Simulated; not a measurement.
Spectroscopic constants of SO, multiplicity 3 (the spin of the measured ground state).

D_e counts from the fitted minimum to each atom's lowest state at the same level, without counterpoise.

Programs: an electronic-structure code (Gaussian basis) for Hartree–Fock, density functionals and correlated methods. Values without a source in brackets are computed.

The comparison value is 125.15 kcal/mol (measured D0 [from 0 K enthalpies of formation in NIST CCCBDB] plus the zero-point energy at CCSD(T)/CBS(aug-cc-pV(T+d)Z, aug-cc-pV(Q+d)Z); spin–orbit terms not removed).

Problem. Order these levels by the size of their error in the bond energy D_e, smallest first: B97M-V/def2-TZVPP, CAM-B3LYP/def2-TZVPP, PBE0/def2-TZVPP, BHLYP/def2-TZVPP, SVWN5/def2-TZVPP. Give each level's value less the comparison value.

Solution. CAM-B3LYP/def2-TZVPP (0.58 kcal/mol), PBE0/def2-TZVPP (1.09 kcal/mol), B97M-V/def2-TZVPP (1.39 kcal/mol), BHLYP/def2-TZVPP (-15.99 kcal/mol), SVWN5/def2-TZVPP (41.51 kcal/mol)

The program is an electronic-structure code.
